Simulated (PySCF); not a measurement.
Isomers of C5H8O. Level of theory: TDDFT CAM-B3LYP/def2-SVPD, vertical, gas phase, core orbitals frozen in the response in PySCF. Geometries: PBE0-D3(BJ)/def2-SVP; one conformer of each isolated species. Triplets are in the Tamm–Dancoff approximation. 'Strongest' means the level of largest summed f among the lowest 10 singlets; it needn't be the same kind of state in each.

Question: Rank by computed HOMO energy, highest first.
A. `C=C/C=C\CO`
B. `C[C@@H]1CCC1=O`
C. `C(=C)(CC)C=O`
D. `C1=COCCC1`
E. `C=C/C=C/OC`
F. `C/C=C/C(C)=O`

Answer: E (-7.29 eV), D (-7.63 eV), A (-8.07 eV), B (-8.56 eV), F (-8.75 eV), C (-9.05 eV).

```csv
SMILES,HOMO (eV),first f ≥ 0.01 (nm),f (strongest),LUMO (eV),α (au),strongest (eV),S1 mainly
C=C/C=C/OC,-7.29,220,0.74,0.73,73.8,5.62,H→L (97%)
C1=COCCC1,-7.63,207,0.14,1.29,61.1,6.54,H→L (87%)
C=C/C=C\CO,-8.07,218,0.73,-0.02,73.6,5.68,H→L (96%)
C[C@@H]1CCC1=O,-8.56,177,0.04,0.45,60.6,8.77,H→L (88%)
C/C=C/C(C)=O,-8.75,203,0.48,-0.37,67.4,6.11,H→L (93%)
C=C(C=O)CC,-9.05,205,0.32,-0.67,65.7,6.06,H→L (92%)
```

H and L stand for HOMO and LUMO.

- `C=C/C=C/OC`: Löwdin shares by element: HOMO carbon 60% or more, oxygen 15% (atoms not listed hold the other 25%); LUMO carbon 76% or more (atoms not listed hold the other 24%).
- `C1=COCCC1`: Löwdin shares by element: HOMO carbon 63% or more, oxygen 24%; LUMO carbon 43% or more (atoms not listed hold the other 57%).
- `C=C/C=C\CO`: Löwdin shares by element: HOMO carbon 83% or more (atoms not listed hold the other 17%); LUMO carbon 77% or more (atoms not listed hold the other 23%).
- `C[C@@H]1CCC1=O`: Löwdin shares by element: HOMO oxygen 50%, carbon 41% or more; LUMO carbon 46% or more, oxygen 25% (atoms not listed hold the other 29%).
- `C/C=C/C(C)=O`: Löwdin shares by element: HOMO oxygen 64%, carbon 30% or more; LUMO carbon 60% or more, oxygen 22% (atoms not listed hold the other 19%).
- `C=C(C=O)CC`: Löwdin shares by element: HOMO oxygen 58%, carbon 26% or more, hydrogen 9% or more; LUMO carbon 65% or more, oxygen 23%.

Time and hardware: 6 timed runs behind this (TDDFT CAM-B3LYP/def2-SVPD; inputs of 14 atoms) took 39 s to 2.2 min of wall time each (median 60 s), on one thread of Arm Neoverse V1 or Arm Neoverse V2 (where recorded). Some hosts were shared with other jobs, which can slow a run.
